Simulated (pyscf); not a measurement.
Thermochemistry of product channels of F–Mo(F)(F)–F [triplet] + H• on the doublet surface, in kcal/mol, from ωB97M-D3(BJ)/def2-TZVP energies (ideal gas, 1 atm, RRHO with modes under 100 cm⁻¹ raised to 100, one conformer, R ln 2 for chiral ones without a mode under 150 cm⁻¹). Structures and frequencies: ωB97X-D3(BJ)/def2-SVP in PySCF.

```json
[
 {"products": "[F–MoH(F)(F)–F]•", "ΔE": "-45.2", "ΔH(298 K)": "-41.3", "ΔG(900 K)": "-13.6", "ΔG(1200 K)": "-4.0"},
 {"products": "F• + F–MoH(F)–F [singlet]", "ΔE": "+61.2", "ΔH(298 K)": "+63.6", "ΔG(900 K)": "+61.7", "ΔG(1200 K)": "+61.4"}
]
```

These are energies of the channels, which say nothing of barriers. The other spin state of F–MoH(F)–F [singlet] is not in these data. A restricted singlet here is unstable towards spin polarisation, as is usual where a triplet lies low; its energy is less safe. Left out: orbital degeneracy and the spin-orbit lowering of F. Open-shell species with a d-block atom are single-reference here; other states, and whether the spin sits on metal or ligand, were not checked. Elements past Kr carry the def2 core potentials, without spin-orbit coupling.
